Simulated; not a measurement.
Input:

```yaml
crystal:
  periodic: [false, false, false]
  atoms:
    - { symbol: H, position_ang: [-1.87862, -0.59254, 0.478813] }
    - { symbol: C, position_ang: [0.469183, -0.316809, 0.557489] }
    - { symbol: C, position_ang: [0.892665, 0.840112, -0.286097] }
    - { symbol: C, position_ang: [0.855045, -0.582561, -0.860597] }
    - { symbol: O, position_ang: [-2.740267, -0.113765, 0.654272] }
    - { symbol: H, position_ang: [0.933056, -0.699234, 1.47428] }
    - { symbol: H, position_ang: [0.1291, 1.541922, -0.639181] }
    - { symbol: H, position_ang: [1.865641, 1.307461, -0.09949] }
    - { symbol: H, position_ang: [0.067814, -0.807343, -1.588337] }
    - { symbol: H, position_ang: [1.801402, -1.093728, -1.067624] }
    - { symbol: H, position_ang: [-2.395019, 0.516485, 1.376672] }
magnetization:
  spin_polarized: true
  initial_magnetization: 1
basis:
  gaussian: { orbitals: STO-3G }
hamiltonian:
  xc: pbe0
  dispersion: d4
relax:
  f_tol: 0.03
  max_steps: 50
output:
  orbitals: {}
```

Run as:

```bash
$ dft run input.yaml --threads 1 --pin off --max-ram 2048MiB --backend cpu --events-out ev --progress --plain --runs-dir out
```

Hardware: 1 thread of Arm Neoverse V1 (shared host).

Problem. Roughly how long does this run take, and how much memory?

Solution. 68 s, with a peak of 0.12 GiB, for 17 ionic steps.
